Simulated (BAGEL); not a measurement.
**NH2 (SMILES [NH2]): FCI/STO-3G (density fitting with cc-pvqz-jkfit)**

What is the vertical doublet–quartet gap of NH2 at FCI/STO-3G (density fitting with cc-pvqz-jkfit)? 

Program for the calculation: BAGEL 1.2.2.

7 further runs of the same task are left out: 3 that didn't finish, 4 set aside as unsound or not needed.

### 1 The structure to begin with

NH2 has 3 atoms, charge 0, and is taken as a doublet. As SMILES, `[NH2]`. The shape is that of a PBE0-D4/def2-TZVP optimisation.

Bond lengths: N1–H2 1.027 Å, N1–H3 1.027 Å. Angles: H2–N1–H3 103.1°.

### 2 A single-point energy at FCI/STO-3G (density fitting with cc-pvqz-jkfit)

fci.json

```json
{ "bagel" : [

{
  "title" : "molecule",
  "basis" : "sto-3g",
  "df_basis" : "cc-pvqz-jkfit",
  "angstrom" : "true",
  "geometry" : [
    { "atom" : "N", "xyz" : [       0.337090,      -0.200010,       0.166180 ] },
    { "atom" : "H", "xyz" : [       0.130750,       0.805920,       0.159430 ] },
    { "atom" : "H", "xyz" : [      -0.467840,      -0.605900,      -0.325600 ] }
  ]
},

{
  "title" : "hf",
  "charge" : 1
},

{
  "title" : "fci",
  "nstate" : 1,
  "ncore" : 1,
  "nspin" : 1
}

]}
```

The run is started by

```console
$ BAGEL_NUM_THREADS=1 BAGEL fci.json > fci.out
```

The log of the run:

```text
* using 1 threads per process

  ===============================================================
  ===============================================================

  *** Geometry ***

  { "atom" : "N", "xyz" : [      0.637008,     -0.377964,      0.314035 ] },
  { "atom" : "H", "xyz" : [      0.247082,      1.522968,      0.301279 ] },
  { "atom" : "H", "xyz" : [     -0.884089,     -1.144985,     -0.615295 ] },

  Number of auxiliary basis functions:      208

  Since a DF basis is specified, we compute 2- and 3-index integrals:
    o Being stored without compression. Storage requirement is 0.000 GB

  Number of basis functions:        7
  Number of electrons      :        9

    * METHOD: MOLECULE                             0.01

  *** RHF ***

  === Nuclear Repulsion ===
     7.5434718725

      * DIIS with orbital gradients will be used.

  === RHF iteration (sto-3g) ===
      0        -54.41648973          0.04535408           0.00
      1        -54.44604877          0.00316383           0.00
      2        -54.44633045          0.00112777           0.00
      3        -54.44637776          0.00009915           0.00
      4        -54.44637817          0.00000860           0.00
      5        -54.44637817          0.00000004           0.00
      6        -54.44637817          0.00000000           0.00
    * SCF iteration converged.

    * Permanent dipole moment:
           (    0.735583,    -0.436460,     0.362624) a.u.

    * METHOD: HF                                   0.01

  ---------------------------
        FCI calculation
  ---------------------------

  Performs exactly the same way as Knowles & Handy 1984 CPL

  o alpha-beta strings
      length:            35
  o size of the space
      determinant space:  300
      spin-adapted space: 210

  o single displacement lists (alpha)
      length:           180
  o single displacement lists (beta)
      length:           240

     guess   0:   closed 111...               open ...1..

  === FCI iteration ===

      0  0       -54.77848440     2.22e-02      0.00
      1  0       -54.87626966     6.75e-03      0.00
      2  0       -54.88302932     1.06e-03      0.00
      3  0       -54.88320038     2.74e-04      0.00
      4  0       -54.88321292     4.83e-05      0.00
      5  0       -54.88321324     5.11e-06      0.00
      6  0       -54.88321324     8.50e-07      0.00
      7  0       -54.88321324     1.19e-07      0.00
      8  0       -54.88321324     2.09e-08      0.00
      9  0       -54.88321324     2.88e-09      0.00
     10  0       -54.88321324     4.30e-10      0.00
     11  0 *     -54.88321324     8.28e-11      0.00

     * ci vector, state   0, <S^2> = 0.7500
       222a..    -0.9589052700
       2a2a.b     0.1370422041
       2b2a.a    -0.1012180484
       a22ab.    -0.0958503829
       22aab.    -0.0947904276
       22baa.     0.0947310113
       2.2a.2    -0.0611013711

    * METHOD: FCI                                  0.00

  ===============================================================
```

Wall time 0.2 s (1 thread of AMD EPYC 9R45 (Zen 5), shared host).

### 3 The quartet

job.json

```json
{ "bagel" : [

{
  "title" : "molecule",
  "basis" : "sto-3g",
  "df_basis" : "cc-pvqz-jkfit",
  "angstrom" : true,
  "geometry" : [
    { "atom" : "N", "xyz" : [       0.337090,      -0.200010,       0.166180 ] },
    { "atom" : "H", "xyz" : [       0.130750,       0.805920,       0.159430 ] },
    { "atom" : "H", "xyz" : [      -0.467840,      -0.605900,      -0.325600 ] }
  ]
},

{ "title" : "hf", "charge" : 1 },

{ "title" : "fci", "nstate" : 1, "ncore" : 1, "nspin" : 3 }

]}
```

The run is started by

```console
$ BAGEL_NUM_THREADS=1 BAGEL job.json > job.out
```

The log of the run:

```text
* using 1 threads per process

  ===============================================================
  ===============================================================

  *** Geometry ***

  { "atom" : "N", "xyz" : [      0.637008,     -0.377964,      0.314035 ] },
  { "atom" : "H", "xyz" : [      0.247082,      1.522968,      0.301279 ] },
  { "atom" : "H", "xyz" : [     -0.884089,     -1.144985,     -0.615295 ] },

  Number of auxiliary basis functions:      208

  Since a DF basis is specified, we compute 2- and 3-index integrals:
    o Being stored without compression. Storage requirement is 0.000 GB

  Number of basis functions:        7
  Number of electrons      :        9

    * METHOD: MOLECULE                             0.01

  *** RHF ***

  === Nuclear Repulsion ===
     7.5434718725

      * DIIS with orbital gradients will be used.

  === RHF iteration (sto-3g) ===
      0        -54.41648973          0.04535408           0.00
      1        -54.44604877          0.00316383           0.00
      2        -54.44633045          0.00112777           0.00
      3        -54.44637776          0.00009915           0.00
      4        -54.44637817          0.00000860           0.00
      5        -54.44637817          0.00000004           0.00
      6        -54.44637817          0.00000000           0.00
    * SCF iteration converged.

    * Permanent dipole moment:
           (    0.735583,    -0.436460,     0.362624) a.u.

    * METHOD: HF                                   0.01

  ---------------------------
        FCI calculation
  ---------------------------

  Performs exactly the same way as Knowles & Handy 1984 CPL

  o alpha-beta strings
      length:            21
  o size of the space
      determinant space:  90
      spin-adapted space: 84

  o single displacement lists (alpha)
      length:            60
  o single displacement lists (beta)
      length:           150

     guess   0:   closed 11....               open ..111.

  === FCI iteration ===

      0  0       -54.35261264     2.52e-02      0.00
      1  0       -54.40132478     5.47e-03      0.00
      2  0       -54.40412541     2.00e-03      0.00
      3  0       -54.40456344     5.95e-04      0.00
      4  0       -54.40459220     1.32e-04      0.00
      5  0       -54.40459336     2.17e-05      0.00
      6  0       -54.40459340     5.46e-06      0.00
      7  0       -54.40459340     6.45e-07      0.00
      8  0       -54.40459340     1.13e-07      0.00
      9  0       -54.40459340     8.15e-08      0.00
     10  0       -54.40459340     6.24e-08      0.00
     11  0       -54.40459340     7.43e-09      0.00
     12  0       -54.40459340     9.89e-10      0.00
     13  0       -54.40459340     1.51e-10      0.00
     14  0 *     -54.40459340     3.89e-11      0.00

     * ci vector, state   0, <S^2> = 3.7500
       22aaa.     0.9559263439
       2a2a.a    -0.2096026138
       2aaaba    -0.0939765853
       a22aa.     0.0850278622
       2.aaa2     0.0839218276
       a2aa2.    -0.0691210047
       2baaaa    -0.0512982343

    * METHOD: FCI                                  0.00

  ===============================================================
```

It took 0.2 s on 1 thread of AMD EPYC 9R45 (Zen 5), shared host.

### 4 Outcome

Level: FCI/STO-3G (density fitting with cc-pvqz-jkfit), 1 core orbital frozen.

| quantity | value |
| --- | --- |
| doublet: total energy | -54.88321 Eh |
| quartet: total energy | -54.40459 Eh |
| vertical energy of the quartet above the doublet | 13.024 eV |

At this shape the quartet lies 13.02 eV (300 kcal/mol) above the doublet. In a minimal basis such a difference can be off by several eV, whatever the method.
